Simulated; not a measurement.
Born–Oppenheimer molecular dynamics of BFH4 (6 atoms, charge 0, multiplicity 1). It starts at the highest image of a converged band, a first-order saddle point between two minima.

Computed with RKS PBE0-D4/def2-SVPD.

* ensemble: NVE (velocity Verlet)
* time step: 0.5 fs
* steps asked: 200
* starting velocities drawn for: 300 K
* seed: 4679

First frame:

```xyz
6
Properties=species:S:1:pos:R:3
B 0.013 -0.242 0.011
F 0.011 0.074 1.626
H 1.060 0.107 -0.457
H -1.055 0.053 -0.448
H 0.046 -1.520 0.294
H 0.037 -0.998 1.238
```

Task: What does the run give?

Result: The run went to its last step.

```
steps done                                               : 200
time covered                                             : 100 fs
mean temperature over the second half                    : 690 K
spread of the potential energy over the second half      : 5.3 meV per atom
mean potential energy of the second half above the start : -33.5 meV per atom
```

The conserved energy stayed within 0.3 meV per atom of its start (net change 0.07 meV per atom), so the integration is sound. The kinetic energy rose, since the run started high on the potential surface and went downhill. It ends in pieces (BH3 + FH), so much of that is their flight and rotation, not heat. A run of 0.1 ps of so small a system gives no equilibrium averages. The orbitals stay closed-shell, which can raise the energy where a bond breaks towards radicals; this wasn't checked here.

Task: What happens to the structure?

Result: Between its relaxed ends the band would form B1–H5, F2–H6 and break B1–F2, H5–H6. These pairs go: B1–H5 1.31 → 1.18 Å, F2–H6 1.14 → 0.94 Å, B1–F2 1.65 → 3.78 Å, H5–H6 1.08 → 3.80 Å. In the last frame they stand as after the step (other bonds may differ from the relaxed reactants and products). It ends as BH3 + FH. Pairs count as bonded within 1.25 times the sum of covalent radii (0.12 Å more for H–H). This is one draw of velocities; another would differ in detail.

Task: How do temperature and energy run in time?

Result: 
```json
{"time (fs)": "0", "T (K)": "300", "potential energy less start (eV)": "0.000", "conserved less start (meV/atom)": "0.00"}
{"time (fs)": "5", "T (K)": "174", "potential energy less start (eV)": "0.066", "conserved less start (meV/atom)": "0.19"}
{"time (fs)": "10", "T (K)": "341", "potential energy less start (eV)": "-0.020", "conserved less start (meV/atom)": "0.29"}
{"time (fs)": "15", "T (K)": "699", "potential energy less start (eV)": "-0.205", "conserved less start (meV/atom)": "0.20"}
{"time (fs)": "20", "T (K)": "1017", "potential energy less start (eV)": "-0.371", "conserved less start (meV/atom)": "-0.01"}
{"time (fs)": "25", "T (K)": "972", "potential energy less start (eV)": "-0.347", "conserved less start (meV/atom)": "0.00"}
{"time (fs)": "30", "T (K)": "775", "potential energy less start (eV)": "-0.245", "conserved less start (meV/atom)": "0.17"}
{"time (fs)": "35", "T (K)": "689", "potential energy less start (eV)": "-0.199", "conserved less start (meV/atom)": "0.27"}
{"time (fs)": "40", "T (K)": "707", "potential energy less start (eV)": "-0.209", "conserved less start (meV/atom)": "0.18"}
{"time (fs)": "45", "T (K)": "800", "potential energy less start (eV)": "-0.258", "conserved less start (meV/atom)": "0.03"}
{"time (fs)": "50", "T (K)": "800", "potential energy less start (eV)": "-0.258", "conserved less start (meV/atom)": "0.04"}
{"time (fs)": "55", "T (K)": "696", "potential energy less start (eV)": "-0.203", "conserved less start (meV/atom)": "0.19"}
{"time (fs)": "60", "T (K)": "713", "potential energy less start (eV)": "-0.213", "conserved less start (meV/atom)": "0.21"}
{"time (fs)": "65", "T (K)": "736", "potential energy less start (eV)": "-0.225", "conserved less start (meV/atom)": "0.13"}
{"time (fs)": "70", "T (K)": "722", "potential energy less start (eV)": "-0.218", "conserved less start (meV/atom)": "0.09"}
{"time (fs)": "75", "T (K)": "743", "potential energy less start (eV)": "-0.228", "conserved less start (meV/atom)": "0.09"}
{"time (fs)": "80", "T (K)": "705", "potential energy less start (eV)": "-0.209", "conserved less start (meV/atom)": "0.12"}
{"time (fs)": "85", "T (K)": "631", "potential energy less start (eV)": "-0.170", "conserved less start (meV/atom)": "0.15"}
{"time (fs)": "90", "T (K)": "607", "potential energy less start (eV)": "-0.158", "conserved less start (meV/atom)": "0.18"}
{"time (fs)": "95", "T (K)": "576", "potential energy less start (eV)": "-0.142", "conserved less start (meV/atom)": "0.18"}
{"time (fs)": "100", "T (K)": "617", "potential energy less start (eV)": "-0.163", "conserved less start (meV/atom)": "0.07"}
```

The run took 4.4 min on 1 thread of Arm Neoverse V1, with other jobs on the host, peak memory 0.11 GiB.
